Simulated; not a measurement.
in.yaml

```yaml
crystal:
  periodic: [false, false, false]
  atoms:
    - {symbol: C, position_ang: [0.000000, 0.000000, 0.000000]}
    - {symbol: H, position_ang: [0.628037, 0.630011, 0.629222]}
    - {symbol: H, position_ang: [-0.631581, -0.626732, 0.628949]}
    - {symbol: H, position_ang: [-0.626594, 0.628165, -0.632497]}
    - {symbol: H, position_ang: [0.630138, -0.631444, -0.625675]}
basis:
  gaussian: {orbitals: 6-31G, fitting: {mean_field: def2-universal-jkfit}}
correlation: {active_space: {window: {electrons: 8, orbitals: 5}, fixed_orbitals: true}}
output: {forces: true}
```

```sh
$ dft run in.yaml --threads 1 --pin off --events-out ev --progress --plain --max-ram 2393MiB
```

Log:

```
147 factors; integrals over basis functions are off by at most 4.4e-2 eV
mean field evaluation 1: about -1092.7150 eV, gradient 1.6e1 eV
mean field evaluation 2: about -1093.2933 eV, gradient 5.1e0 eV
mean field evaluation 4: about -1093.3645 eV, gradient 7.6e-2 eV
mean field -1093.36450191 eV, -40.1804043361 hartree, gradient 8.0e-7 eV, S^2 0.000000; 0 other end points of the search recorded, 0 dependent functions left out
reference -1093.36450191 eV, -40.1804043361 hartree; 5, 5 occupied and 12, 12 virtual orbitals, 147 factors
state -1093.39979789 eV, -40.1817014395 hartree
the calculation of the forces begins
mean field evaluation 8: about -1093.3645 eV, gradient 8.0e-7 eV
Total energy: -1093.39979789 eV, -40.1817014395 hartree
Atom 0 at     0.000000     0.000000     0.000000 Å, force     0.000000    -0.000000    -0.000001 eV/Å
Atom 1 at     0.628037     0.630011     0.629222 Å, force    -0.138367    -0.138802    -0.138623 eV/Å
Atom 2 at    -0.631581    -0.626732     0.628949 Å, force     0.139147     0.138079    -0.138563 eV/Å
Atom 3 at    -0.626594     0.628165    -0.632497 Å, force     0.138043    -0.138389     0.139346 eV/Å
Atom 4 at     0.630138    -0.631444    -0.625675 Å, force    -0.138824     0.139111     0.137843 eV/Å
Dipole moment:     0.000000    -0.000000    -0.000000 e Å
```

Natural occupations: 1.9996 1.9996 1.9996 1.9995 0.0016.

Forces (eV/Å):
```
C    0.000  0.000  0.000
H   -0.138 -0.139 -0.139
H    0.139  0.138 -0.139
H    0.138 -0.138  0.139
H   -0.139  0.139  0.138
```

Ran on 1 thread of INTEL XEON PLATINUM 8581C, shared host: 0.06 s wall, 0.14 GiB peak host memory.

Hardware: one thread of Intel Xeon Platinum 8581C. The machine was shared, and the program was a development build.
